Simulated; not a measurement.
Input file for the program: U-CCSD(T)/cc-pVDZ on NO, 2S+1 = 2, a point of a bond scan (R = 1.374 Å).

Input:
```yaml
crystal:
  periodic: [false, false, false]
  atoms:
    - {symbol: N, position_ang: [-0.00000000, -0.00000000, -0.61062682]}
    - {symbol: O, position_ang: [0.00000000, 0.00000000, 0.76328352]}
basis:
  gaussian:
    orbitals: cc-pVDZ
magnetization: {spin_polarized: true, initial_magnetization: 1}
correlation: {method: ccsd_t, electrons: outside_noble_gas}
scf: {omitted_lower_state_checks: [cluster_reference]}
```

The log:

```
Functional definition: HF
[...]
these checks for a lower state are left out or cut short: cluster_reference
integrals: 0.00 GiB planned
271 factors; integrals over basis functions are off by at most 9.7e-4 eV
mean field: 0.05 GiB planned
mean field evaluation 1: about -3513.1487 eV, gradient 1.9e1 eV
mean field evaluation 2: about -3513.1521 eV, gradient 1.9e1 eV
mean field evaluation 4: about -3514.6509 eV, gradient 3.0e0 eV
mean field evaluation 8: about -3514.7535 eV, gradient 3.6e-1 eV
mean field evaluation 16: about -3515.7783 eV, gradient 4.7e0 eV
mean field evaluation 32: about -3516.0702 eV, gradient 1.5e-4 eV
mean field evaluation 64: about -3515.4443 eV, gradient 8.7e-1 eV
mean field evaluation 96: about -3513.5863 eV, gradient 1.1e0 eV
mean field evaluation 128: about -3516.0702 eV, gradient 2.1e-6 eV
mean field -3516.07020296 eV, -129.2131966808 hartree, gradient 2.1e-6 eV, S^2 1.501152; 11 other end points of the search recorded, 0 dependent functions left out
2 core orbitals not correlated
reference -3516.07020296 eV, -129.2131966808 hartree; 6, 5 occupied and 20, 21 virtual orbitals, 271 factors
second order -7.05171691 eV of doubles, -0.00000000 eV of singles
coupled cluster: 0.06 GiB planned
cycle   1  -7.39699852 eV  change   -3.5e-1 eV  update   1.1e-1
cycle   2  -7.83919850 eV  change   -4.4e-1 eV  update   5.7e-2
cycle   3  -8.19606659 eV  change   -3.6e-1 eV  update   5.4e-2
cycle   4  -8.50336174 eV  change   -3.1e-1 eV  update   3.6e-2
cycle   5  -8.60387017 eV  change   -1.0e-1 eV  update   1.6e-2
cycle   6  -8.65798433 eV  change   -5.4e-2 eV  update   8.2e-3
cycle   7  -8.68069031 eV  change   -2.3e-2 eV  update   4.6e-3
cycle   8  -8.68089333 eV  change   -2.0e-4 eV  update   2.6e-3
cycle   9  -8.68532270 eV  change   -4.4e-3 eV  update   1.2e-3
cycle  10  -8.68537788 eV  change   -5.5e-5 eV  update   6.0e-4
cycle  11  -8.68581528 eV  change   -4.4e-4 eV  update   2.9e-4
cycle  12  -8.68564679 eV  change    1.7e-4 eV  update   1.5e-4
cycle  13  -8.68562711 eV  change    2.0e-5 eV  update   6.3e-5
cycle  14  -8.68561914 eV  change    8.0e-6 eV  update   2.4e-5
cycle  15  -8.68558114 eV  change    3.8e-5 eV  update   1.2e-5
cycle  16  -8.68556564 eV  change    1.6e-5 eV  update   5.6e-6
cycle  17  -8.68555268 eV  change    1.3e-5 eV  update   3.4e-6
coupled cluster: 0.06 GiB planned
perturbative correction -0.41102184 eV, -0.0151047739 hartree
Total energy: -3525.16677748 eV, -129.5474896284 hartree
Checks for a lower state left out: cluster_reference
```

The run converged. Its determinant has ⟨S²⟩ = 1.50, a mixture of spin states.

Cost: about 1.1 core-seconds (a rough figure).
